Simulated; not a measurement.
We consider CsCl-type TlBr, described by r²SCAN (plane waves, PAW).

Run with plane-wave cutoff 600 eV, 6×6×6 k mesh, finite displacements, scalar-relativistic PAW data made under PBE.

The cell has the measured lattice parameters. Conventional cell: a = 3.9800 Å, b = 3.9800 Å, c = 3.9800 Å, α = 90.00°, β = 90.00°, γ = 90.00°.

```cif
data_BrTl
_chemical_formula_sum 'Tl1 Br1'
_space_group_name_H-M_alt 'P 1'
_space_group_IT_number 1
_cell_length_a 3.98000
_cell_length_b 3.98000
_cell_length_c 3.98000
_cell_angle_alpha 90.000
_cell_angle_beta 90.000
_cell_angle_gamma 90.000
loop_
_space_group_symop_operation_xyz
  'x, y, z'
loop_
_atom_site_label
_atom_site_type_symbol
_atom_site_fract_x
_atom_site_fract_y
_atom_site_fract_z
_atom_site_occupancy
Tl1 Tl 0.00000 0.00000 0.00000 1
Br1 Br 0.50000 0.50000 0.50000 1
```

Harmonic phonon frequencies (cm⁻¹; i marks an imaginary mode; at Γ without the LO shift):

```csv
q point,frequencies
Γ,0 0 0 37 37 37
X,…
M,…
R,42 42 42 92 92 92
```

**Question.** Complete the blanks.

**Answer.** 
- X, frequencies: 19 19 57 57 66 109
- M, frequencies: 13 40 40 44 69 69

With the long-range field the LO mode at Γ lies at 110 cm⁻¹.

No imaginary mode appears at these points.

Note: the cell isn't this level's own, so it is under some stress, which shifts stiffness and frequencies.

The program is a first-principles code.
